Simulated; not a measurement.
Isomers of C₅H₅N, relaxed with PBE0-D4/def2-TZVP; electronic energies, one conformer each and not always the lowest. Functionals use def2-TZVPP; CBS adds triple-zeta CCSD(T) − MP2 to the MP2 limit of def2-TZVPP and def2-QZVPP.

**Question.** Order them by energy at frozen-core CCSD(T)/CBS, lowest first. (An estimate is asked.)
A. `c1ccncc1`
B. `C=C/C=C/C#N`
C. `C#CCNC#C`

**Answer.** A (0.0 kcal/mol), B (26.7 kcal/mol), C (91.2 kcal/mol).

**Question.** How do HF/CBS(def2), MP2/CBS(def2), PBE-D4, PBE0-D4 place them (kcal/mol, against `c1ccncc1`)? (Estimate.)

**Answer.** The calculation gave: 
| isomer | HF/CBS(def2) | MP2/CBS(def2) | PBE-D4 | PBE0-D4 |
| --- | --- | --- | --- | --- |
| `C#CCNC#C` | 89.4 | 93.6 | 97.6 | 99.9 |
| `C=C/C=C/C#N` | 22.7 | 31.3 | 31.0 | 34.3 |

Wall-clock times of runs on species here: CCSD(T)/def2-TZVPP single point (3 runs), 43 s to 4.4 min each. They ran on 4 threads of various Arm Neoverse and Intel Xeon processors. Shared hosts; development build.
